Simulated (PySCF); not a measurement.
CH2F2, triplet, at the geometry of the source list (a higher spin typed on purpose: for a closed-shell molecule this is an excited state). Base run: PBE/6-31+G* in PySCF.

Here is a job for PySCF.
```python
from pyscf import gto, scf, dft, solvent

mol = gto.M(
    atom='''
F    -1.06190000   -0.75210000   -0.03080000
C    -0.00280000    0.07300000    0.00700000
F     1.11210000   -0.67040000   -0.10770000
H     0.01150000    0.58700000    0.97830000
H    -0.05900000    0.76250000   -0.84670000
''',
    basis='6-31+g*',
    spin=2,
    verbose=4,
)

mf = dft.UKS(mol)
mf.xc = 'pbe'
mf.kernel()
mf.analyze()
```

The base run was repeated with changes; each row names its change, and settings that it needs were set with it.

```tsv
change	ΔE vs base (kcal/mol)	dipole (D)	outcome
base	0.000	0.81	converged
model = IEF-PCM; solvent = dichloromethane; vdw_scale = 1.1	-4.93	4.76	converged
model = IEF-PCM; solvent = dichloromethane; lebedev_order = 11	-2.97	4.14	converged
model = IEF-PCM; solvent = tetrahydrofuran	-2.73	4.17	converged
model = IEF-PCM; solvent = chloroform	-2.08	2.98	converged
model = IEF-PCM; solvent = 2-propanol	-3.71	5.13	converged
model = IEF-PCM; solvent = dichloromethane; r_probe = 0.5	-	-	not converged
model = SS(V)PE; solvent = dichloromethane	-2.81	4.30	converged
model = IEF-PCM; solvent = acetonitrile	-4.06	5.39	converged
model = COSMO; solvent = dichloromethane	-2.85	4.38	converged
model = IEF-PCM; solvent = dichloromethane; vdw_scale = 1.4	-0.85	3.59	converged
model = IEF-PCM; solvent = dichloromethane	-2.97	4.45	converged
```

The base is the gas phase, so ΔE is the electrostatic part of solvation at a fixed geometry, without cavity and dispersion terms.

Open shells are given as the SCF converged; they aren't shown to be the lowest states, and a large step between rows can be another state.
